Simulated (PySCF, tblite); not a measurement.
# H₃NO: changes of charge, part 3 of 3

tblite 0.8.0 and PySCF 2.14.0. Atoms count from 0. Earlier steps stand in the parts before.

## Step 23: Single point (H₃NO+ (doublet), [NH2+]O): wavefunction

Geometry: PBE0-D3(BJ)/def2-SVP.

What the job is given:

```
{"job": {"kind": "sp", "xc": "MP2", "basis": "jun-cc-pV(T+d)Z", "grid": 2}, "charge": 1, "multiplicity": 2}
N      0.082687    -0.165406    -0.396506
O     -0.461788    -0.075959     0.755413
H      0.777564     0.516900    -0.728009
H     -0.232201    -0.967891    -0.956653
H     -0.132523     0.702795     1.256622
```

Level: wavefunction single point, frozen core, gas phase.

What it wrote:

```text
final grid: 38320 points
cycle   1  E = -130.7364969177  dE = -5.909e-02  |g| = 1.811e-01  |ddm| = 3.080e-01
cycle   2  E = -130.7465553766  dE = -1.006e-02  |g| = 7.503e-02  |ddm| = 1.094e-01
cycle   3  E = -130.7487691701  dE = -2.214e-03  |g| = 1.667e-02  |ddm| = 3.594e-02
cycle   4  E = -130.7492263308  dE = -4.572e-04  |g| = 7.494e-03  |ddm| = 2.309e-02
cycle   5  E = -130.7493442990  dE = -1.180e-04  |g| = 4.310e-03  |ddm| = 1.072e-02
cycle   6  E = -130.7493975966  dE = -5.330e-05  |g| = 2.940e-03  |ddm| = 7.662e-03
cycle   7  E = -130.7494191115  dE = -2.151e-05  |g| = 1.284e-03  |ddm| = 5.666e-03
cycle   8  E = -130.7494251476  dE = -6.036e-06  |g| = 5.538e-04  |ddm| = 3.448e-03
cycle   9  E = -130.7494260788  dE = -9.312e-07  |g| = 1.530e-04  |ddm| = 1.514e-03
cycle  10  E = -130.7494261316  dE = -5.284e-08  |g| = 3.717e-05  |ddm| = 3.753e-04
cycle  11  E = -130.7494261337  dE = -2.036e-09  |g| = 1.128e-05  |ddm| = 6.805e-05
converged SCF energy = -130.7494261337
E(HF, exact integrals) = -130.7494613949
E(MP2) = -131.1755867783
```

It took 3.5 s on 1 thread of Arm Neoverse V2, shared host; peak memory 0.85 GiB.

## Step 24: Changes of charge: MP2/jun-cc-pV(T+d)Z

This step combines the energies above: geometries from PBE0-D3(BJ)/def2-SVP, zero-point and thermal terms from PBE0-D3(BJ)/def2-SVP.

What the job is given:

```
{"job": {"kind": "rx", "dirs": [1], "geom": {"xc": "PBE0", "basis": "def2-SVP", "d3": "d3bj", "grid": 1}, "hess": 1, "level": {"xc": "MP2", "basis": "jun-cc-pV(T+d)Z"}}, "charge": 0, "multiplicity": 1}
N      0.420350    -0.252160     0.116593
O     -0.755648     0.488198    -0.126233
H      1.088257     0.072878    -0.585842
H      0.192548    -1.208464    -0.163257
H     -0.928826     0.904532     0.724419
```

Output (the driver's rows laid out field by field):

```text
ionisation and electron attachment, MP2/jun-cc-pV(T+d)Z // PBE0-D3(BJ)/def2-SVP

row 1
  change                  oxidation
  charge                  1
  multiplicity            2
  vertical_ev             10.7449
  vertical_s2             0.762
  formula                 H3NO
  smiles                  [NH2+]O
  kept                    yes
  pieces                  1
  point_group             Cs
  adiabatic_electronic_ev 9.2493
  adiabatic_ev            9.2255
  free_energy_ev          9.2112
  s2                      0.768
  bonds_moved             0 1 1.411 1.277; 1 4 0.963 0.983; 0 2 1.022 1.029; 0 3 1.022 1.028
  spin_on                 0 N 0.86; 1 O 0.245
  charge_moved            0 N 0.439; 1 O 0.258; 3 H 0.128; 2 H 0.107
  vertical_back_ev        7.8903
  relaxation_parent_ev    1.359
  relaxation_ion_ev       1.4956
  reorganisation_ev       2.8546
```

It took 11 s on 1 thread of Arm Neoverse V2, shared host; peak memory 0.85 GiB.

Energy taken up on oxidation, or given off on reduction (eV; adiabatic with zero-point energy):

```csv
change,product,vertical,adiabatic,free energy,reorganisation,⟨S²⟩
oxidation (multiplicity 2),[NH2+]O,10.74,9.23,9.21,2.85,0.77
```

On oxidation to multiplicity 2 charge changes most on N0 (+0.44 e), O1 (+0.26 e), H3 (+0.13 e); the spin sits on N0 (0.86), O1 (0.24); the bond N0–O1 goes from 1.411 to 1.277 Å.

## Step 25: Single point (H₃NO): HF/jun-cc-pV(T+d)Z

Geometry: PBE0-D3(BJ)/def2-SVP.

What the job is given:

```
{"job": {"kind": "sp", "xc": "HF", "basis": "jun-cc-pV(T+d)Z", "grid": 2}, "charge": 0, "multiplicity": 1}
N      0.420350    -0.252160     0.116593
O     -0.755648     0.488198    -0.126233
H      1.088257     0.072878    -0.585842
H      0.192548    -1.208464    -0.163257
H     -0.928826     0.904532     0.724419
```

What it wrote:

```text
final grid: 38320 points
cycle   1  E = -131.0063351885  dE =  1.200e-02  |g| = 4.369e-01  |ddm| = 1.344e+00
cycle   2  E = -131.0352700485  dE = -2.893e-02  |g| = 2.393e-01  |ddm| = 3.124e-01
cycle   3  E = -131.0443203379  dE = -9.050e-03  |g| = 4.687e-02  |ddm| = 1.146e-01
cycle   4  E = -131.0448682212  dE = -5.479e-04  |g| = 9.651e-03  |ddm| = 3.347e-02
cycle   5  E = -131.0449266830  dE = -5.846e-05  |g| = 3.147e-03  |ddm| = 1.492e-02
cycle   6  E = -131.0449332127  dE = -6.530e-06  |g| = 1.297e-03  |ddm| = 4.877e-03
cycle   7  E = -131.0449343344  dE = -1.122e-06  |g| = 3.356e-04  |ddm| = 2.359e-03
cycle   8  E = -131.0449344191  dE = -8.467e-08  |g| = 8.290e-05  |ddm| = 6.180e-04
cycle   9  E = -131.0449344249  dE = -5.744e-09  |g| = 2.732e-05  |ddm| = 1.542e-04
converged SCF energy = -131.0449344249
```

It took 0.24 s on 1 thread of Arm Neoverse V2, shared host.

## Step 26: Single point (H3NO+ (doublet)): HF/jun-cc-pV(T+d)Z

Geometry: PBE0-D3(BJ)/def2-SVP, that of another charge or spin state.

What the job is given:

```
{"job": {"kind": "sp", "xc": "HF", "basis": "jun-cc-pV(T+d)Z", "grid": 2}, "charge": 1, "multiplicity": 2}
N      0.420350    -0.252160     0.116593
O     -0.755648     0.488198    -0.126233
H      1.088257     0.072878    -0.585842
H      0.192548    -1.208464    -0.163257
H     -0.928826     0.904532     0.724419
```

What it wrote:

```text
final grid: 38320 points
cycle   1  E = -130.6823377153  dE = -6.344e-02  |g| = 1.825e-01  |ddm| = 3.217e-01
cycle   2  E = -130.6941455052  dE = -1.181e-02  |g| = 8.827e-02  |ddm| = 1.189e-01
cycle   3  E = -130.6975872721  dE = -3.442e-03  |g| = 2.502e-02  |ddm| = 4.515e-02
cycle   4  E = -130.6984537966  dE = -8.665e-04  |g| = 1.683e-02  |ddm| = 2.547e-02
cycle   5  E = -130.6989727976  dE = -5.190e-04  |g| = 7.553e-03  |ddm| = 2.559e-02
cycle   6  E = -130.6991439751  dE = -1.712e-04  |g| = 4.003e-03  |ddm| = 1.736e-02
cycle   7  E = -130.6991902100  dE = -4.623e-05  |g| = 2.482e-03  |ddm| = 9.000e-03
cycle   8  E = -130.6992153864  dE = -2.518e-05  |g| = 1.365e-03  |ddm| = 7.935e-03
cycle   9  E = -130.6992245445  dE = -9.158e-06  |g| = 4.816e-04  |ddm| = 6.179e-03
cycle  10  E = -130.6992252901  dE = -7.457e-07  |g| = 1.927e-04  |ddm| = 1.732e-03
cycle  11  E = -130.6992253644  dE = -7.427e-08  |g| = 8.179e-05  |ddm| = 3.887e-04
cycle  12  E = -130.6992253760  dE = -1.162e-08  |g| = 3.554e-05  |ddm| = 1.560e-04
cycle  13  E = -130.6992253784  dE = -2.422e-09  |g| = 1.799e-05  |ddm| = 5.219e-05
converged SCF energy = -130.6992253784
```

It took 0.38 s on 1 thread of Arm Neoverse V2, shared host.

## Step 27: Single point (H₃NO): HF/jun-cc-pV(T+d)Z

Geometry: PBE0-D3(BJ)/def2-SVP, that of another charge or spin state.

What the job is given:

```
{"job": {"kind": "sp", "xc": "HF", "basis": "jun-cc-pV(T+d)Z", "grid": 2}, "charge": 0, "multiplicity": 1}
N      0.082687    -0.165406    -0.396506
O     -0.461788    -0.075959     0.755413
H      0.777564     0.516900    -0.728009
H     -0.232201    -0.967891    -0.956653
H     -0.132523     0.702795     1.256622
```

What it wrote:

```text
final grid: 38320 points
cycle   1  E = -130.9663868313  dE =  3.010e-01  |g| = 4.023e-01  |ddm| = 1.443e+00
cycle   2  E = -130.9928390599  dE = -2.645e-02  |g| = 1.813e-01  |ddm| = 3.328e-01
cycle   3  E = -130.9978196915  dE = -4.981e-03  |g| = 4.361e-02  |ddm| = 9.618e-02
cycle   4  E = -130.9981915803  dE = -3.719e-04  |g| = 7.129e-03  |ddm| = 2.732e-02
cycle   5  E = -130.9982107417  dE = -1.916e-05  |g| = 1.723e-03  |ddm| = 7.978e-03
cycle   6  E = -130.9982121137  dE = -1.372e-06  |g| = 6.034e-04  |ddm| = 1.997e-03
cycle   7  E = -130.9982122516  dE = -1.379e-07  |g| = 2.006e-04  |ddm| = 7.305e-04
cycle   8  E = -130.9982122729  dE = -2.123e-08  |g| = 3.966e-05  |ddm| = 3.198e-04
cycle   9  E = -130.9982122739  dE = -1.085e-09  |g| = 8.968e-06  |ddm| = 8.452e-05
converged SCF energy = -130.9982122739
```

It took 0.24 s on 1 thread of Arm Neoverse V2, shared host.

## Step 28: Single point (H₃NO+ (doublet), [NH2+]O): HF/jun-cc-pV(T+d)Z

Geometry: PBE0-D3(BJ)/def2-SVP.

What the job is given:

```
{"job": {"kind": "sp", "xc": "HF", "basis": "jun-cc-pV(T+d)Z", "grid": 2}, "charge": 1, "multiplicity": 2}
N      0.082687    -0.165406    -0.396506
O     -0.461788    -0.075959     0.755413
H      0.777564     0.516900    -0.728009
H     -0.232201    -0.967891    -0.956653
H     -0.132523     0.702795     1.256622
```

What it wrote:

```text
final grid: 38320 points
cycle   1  E = -130.7364969177  dE = -5.909e-02  |g| = 1.811e-01  |ddm| = 3.080e-01
cycle   2  E = -130.7465553766  dE = -1.006e-02  |g| = 7.503e-02  |ddm| = 1.094e-01
cycle   3  E = -130.7487691701  dE = -2.214e-03  |g| = 1.667e-02  |ddm| = 3.594e-02
cycle   4  E = -130.7492263308  dE = -4.572e-04  |g| = 7.494e-03  |ddm| = 2.309e-02
cycle   5  E = -130.7493442990  dE = -1.180e-04  |g| = 4.310e-03  |ddm| = 1.072e-02
cycle   6  E = -130.7493975966  dE = -5.330e-05  |g| = 2.940e-03  |ddm| = 7.662e-03
cycle   7  E = -130.7494191115  dE = -2.151e-05  |g| = 1.284e-03  |ddm| = 5.666e-03
cycle   8  E = -130.7494251476  dE = -6.036e-06  |g| = 5.538e-04  |ddm| = 3.448e-03
cycle   9  E = -130.7494260788  dE = -9.312e-07  |g| = 1.530e-04  |ddm| = 1.514e-03
cycle  10  E = -130.7494261316  dE = -5.284e-08  |g| = 3.717e-05  |ddm| = 3.753e-04
cycle  11  E = -130.7494261337  dE = -2.036e-09  |g| = 1.128e-05  |ddm| = 6.805e-05
converged SCF energy = -130.7494261337
```

It took 0.34 s on 1 thread of Arm Neoverse V2, shared host.

## Step 29: Changes of charge: HF/jun-cc-pV(T+d)Z

This step combines the energies above: geometries from PBE0-D3(BJ)/def2-SVP, zero-point and thermal terms from PBE0-D3(BJ)/def2-SVP.

What the job is given:

```
{"job": {"kind": "rx", "dirs": [1], "geom": {"xc": "PBE0", "basis": "def2-SVP", "d3": "d3bj", "grid": 1}, "hess": 1, "level": {"xc": "HF", "basis": "jun-cc-pV(T+d)Z"}}, "charge": 0, "multiplicity": 1}
N      0.420350    -0.252160     0.116593
O     -0.755648     0.488198    -0.126233
H      1.088257     0.072878    -0.585842
H      0.192548    -1.208464    -0.163257
H     -0.928826     0.904532     0.724419
```

Output (the driver's rows laid out field by field):

```text
ionisation and electron attachment, HF/jun-cc-pV(T+d)Z // PBE0-D3(BJ)/def2-SVP

row 1
  change                  oxidation
  charge                  1
  multiplicity            2
  vertical_ev             9.4072
  vertical_s2             0.762
  formula                 H3NO
  smiles                  [NH2+]O
  kept                    yes
  pieces                  1
  point_group             Cs
  adiabatic_electronic_ev 8.0412
  adiabatic_ev            8.0175
  free_energy_ev          8.0031
  s2                      0.768
  bonds_moved             0 1 1.411 1.277; 1 4 0.963 0.983; 0 2 1.022 1.029; 0 3 1.022 1.028
  spin_on                 0 N 0.86; 1 O 0.245
  charge_moved            0 N 0.439; 1 O 0.258; 3 H 0.128; 2 H 0.107
  vertical_back_ev        6.7698
  relaxation_parent_ev    1.2714
  relaxation_ion_ev       1.366
  reorganisation_ev       2.6374
```

Run time: 1.3 s. Hardware: 1 thread of Arm Neoverse V2, shared host.

Energy taken up on oxidation, or given off on reduction (eV; adiabatic with zero-point energy):

```csv
change,product,vertical,adiabatic,free energy,reorganisation,⟨S²⟩
oxidation (multiplicity 2),[NH2+]O,9.41,8.02,8.00,2.64,0.77
```

On oxidation to multiplicity 2 charge changes most on N0 (+0.44 e), O1 (+0.26 e), H3 (+0.13 e); the spin sits on N0 (0.86), O1 (0.24); the bond N0–O1 goes from 1.411 to 1.277 Å.

## Step 30: Summary of results

What follows sums up all 3 parts.

| quantity | value |
| --- | --- |
| strongest single infrared mode (GFN2-xTB) | 249 cm⁻¹, 229 km/mol |
| zero-point energy (GFN2-xTB) | 23.7 kcal/mol |
| point group | Cs |
| rotational constants (main isotopes) | 193.48, 26.32, 26.27 GHz |
| ionisation energy (B3LYP-D3(BJ)/ma-def2-TZVP) | vertical 10.57 eV, adiabatic 9.09 eV |
| ionisation energy (CCSD(T)/jun-cc-pV(T+d)Z) | vertical 10.58 eV, adiabatic 9.15 eV |
| ionisation energy (MP2/jun-cc-pV(T+d)Z) | vertical 10.74 eV, adiabatic 9.23 eV |
| ionisation energy (HF/jun-cc-pV(T+d)Z) | vertical 9.41 eV, adiabatic 8.02 eV |

What this shows: No mode is imaginary among the 9: a minimum at this level. The strongest single mode, at 249 cm⁻¹, moves mainly H4. Unscaled tight-binding wavenumbers are off by several per cent, some by more. Its intensities can rank the bands wrongly. Over 6 steps the energy fell by 0.021 eV; of the close pairs, N0–O1 changed most, 1.432 to 1.411 Å (PBE0/def2-SVP). At B3LYP-D3(BJ)/ma-def2-TZVP, relaxation with the zero-point term after oxidation moves the energy taken up from 10.57 eV (vertical) to 9.09 eV (adiabatic, with zero-point energy).
